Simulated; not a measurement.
I need a ladder of methods at one geometry of CH4BCl, SMILES CBCl. Use the DFT code, driven from Python. Settings (for the species named): PBE0, cc-pVDZ basis, multiplicity 1. The script varies functional: pbe0, lc_wpbe, b3lyp, cam_b3lyp.

```json
{"atom": "C", "x (Å)": "-0.5887", "y (Å)": "0.3177", "z (Å)": "-0.1254"}
{"atom": "B", "x (Å)": "0.7691", "y (Å)": "-0.3527", "z (Å)": "0.0030"}
{"atom": "Cl", "x (Å)": "1.0585", "y (Å)": "-1.4944", "z (Å)": "1.3982"}
{"atom": "H", "x (Å)": "-1.3582", "y (Å)": "-0.3946", "z (Å)": "-0.2365"}
{"atom": "H", "x (Å)": "-0.6380", "y (Å)": "1.0020", "z (Å)": "-1.0565"}
{"atom": "H", "x (Å)": "-0.8301", "y (Å)": "0.9997", "z (Å)": "0.7602"}
{"atom": "H", "x (Å)": "1.6486", "y (Å)": "-0.1457", "z (Å)": "-0.7886"}
```

The script, `methods_ch4bcl.py`:
```python
"""One geometry of CH4BCl, method by method."""

from pathlib import Path
import logging
import sys

import dft as az
import numpy as np

logging.basicConfig(stream=sys.stdout, format="[%(levelname)s] %(message)s")
logger = logging.getLogger("dft_job")
logger.setLevel(logging.INFO)


def main() -> None:
    system = (
        az.Crystal.molecule()
        .atom("C", (-0.5887, 0.3177, -0.1254))
        .atom("B", (0.7691, -0.3527, 0.003))
        .atom("Cl", (1.0585, -1.4944, 1.3982))
        .atom("H", (-1.3582, -0.3946, -0.2365))
        .atom("H", (-0.638, 1.002, -1.0565))
        .atom("H", (-0.8301, 0.9997, 0.7602))
        .atom("H", (1.6486, -0.1457, -0.7886))
    )

    setup = system.calculation().basis(gaussian="cc-pVDZ")

    logger.info("functional    E (Ha)        dipole (D)   HOMO (eV)  LUMO (eV)")
    for name in ["pbe0", "lc_wpbe", "b3lyp", "cam_b3lyp"]:
        data = setup.functional(name).forces().orbitals().run(threads=1, runs_dir="runs").report
        lines = Path(data["orbitals_path"]).read_text().splitlines()
        field_of = lambda key: [line.split("=")[1].strip() for line in lines if line.startswith(key)]
        orbitals = [(27.211386 * float(e), s, float(n)) for e, s, n in zip(field_of("Ene="), field_of("Spin="), field_of("Occup="))]
        homo = max(e for e, _, n in orbitals if n > 0.5)
        lumo = min(e for e, _, n in orbitals if n < 0.5)
        dipole = 4.803205 * np.linalg.norm(data["charge_distribution"]["dipole_moment_e_ang"])
        logger.info(f"{name:10s} {data['free_energy_ev'] / 27.211386246:14.6f} {dipole:9.3f} {homo:11.3f} {lumo:10.3f}")


if __name__ == "__main__":
    main()
```

```console
$ python methods_ch4bcl.py
[INFO] functional    E (Ha)        dipole (D)   HOMO (eV)  LUMO (eV)
[INFO] pbe0          -525.358618     1.692      -8.410     -1.326
[INFO] lc_wpbe       -525.424240     1.771     -11.229      1.022
[INFO] b3lyp         -525.617788     1.605      -8.121     -1.505
[INFO] cam_b3lyp     -525.562791     1.661      -9.770     -0.136
```

Total energies depend on the basis set; only differences at equal settings carry meaning. The geometry is a force-field or estimated start, not a minimum of this method, and the basis set is short of its limit. A lower total doesn't mark the better method: functionals have no common bound, and MP2 and coupled cluster aren't variational. b3lyp holds the VWN-RPA fit, as in Gaussian; the form of ORCA and Turbomole is b3lyp5. Levels such as HOMO and LUMO are orbital energies: with these approximate functionals they aren't the ionisation energy and electron affinity, and their gap isn't the fundamental gap. For Al to Cl the sets with a tight d function, cc-pV(X+d)Z, are usual. 

Run times: 5 timed runs behind this (inputs of 7 atoms) took 1.6 to 7.6 s of wall time each (median 1.8 s), on one thread of Arm Neoverse V1. The hosts were shared with other jobs. The program was a development build.
